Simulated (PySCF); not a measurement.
Isomers of C4H7ClO. Method: TDDFT B3LYP/def2-SVPD, vertical, gas phase, core orbitals frozen in the response in PySCF. Geometries: GFN2-xTB; one conformer of each isolated species. Triplets are in the Tamm–Dancoff approximation. 'Strongest' means the level of largest summed f among the lowest 8 singlets; it needn't be the same kind of state in each.

Question: Rank by computed lowest singlet excitation energy, lowest first.
A. `CO/C(C)=C\Cl`
B. `C=C[C@H](Cl)CO`
C. `O=CCCCCl`
D. `ClC[C@H]1CCO1`

Answer: C (4.37 eV), A (5.64 eV), B (6.12 eV), D (6.43 eV).

```tsv
SMILES	S1 (eV)	LUMO (eV)	T1 (eV)	α (au)	strongest (eV)	f (S1)	S1 mainly
O=CCCCCl	4.37	-1.23	3.78	65.5	7.58	0.000	H→L (98%)
CO/C(C)=C\Cl	5.64	0.35	4.28	69.3	6.36	0.000	H→L+1 (56%)
C=C[C@H](Cl)CO	6.12	-0.87	4.37	70.0	6.43	0.017	H-1→L (74%)
ClC[C@H]1CCO1	6.43	0.09	6.11	64.6	6.43	0.017	H→L (96%)
```

H and L stand for HOMO and LUMO.

- `O=CCCCCl`: S1 has the pattern of n→π* at C=O.
- `CO/C(C)=C\Cl`: Löwdin shares by element: HOMO carbon 49% or more, chlorine 23%, oxygen 18%; LUMO carbon 59% or more, chlorine 11%, oxygen 10% (atoms not listed hold the other 21%).
- `C=C[C@H](Cl)CO`: Löwdin shares by element: HOMO carbon 57% or more, oxygen 12%, chlorine 9% (atoms not listed hold the other 21%); LUMO carbon 61% or more, chlorine 24% (atoms not listed hold the other 15%).
- `ClC[C@H]1CCO1`: Löwdin shares by element: HOMO oxygen 54%, carbon 23% or more (atoms not listed hold the other 22%); LUMO chlorine 43%, carbon 24% or more, oxygen 10% (atoms not listed hold the other 23%).

Time and hardware: 4 timed runs behind this (TDDFT B3LYP/def2-SVPD; inputs of 13 atoms) took 22 to 52 s of wall time each, on one thread of various Arm Neoverse and Intel Xeon processors (where recorded). Some hosts were shared with other jobs.
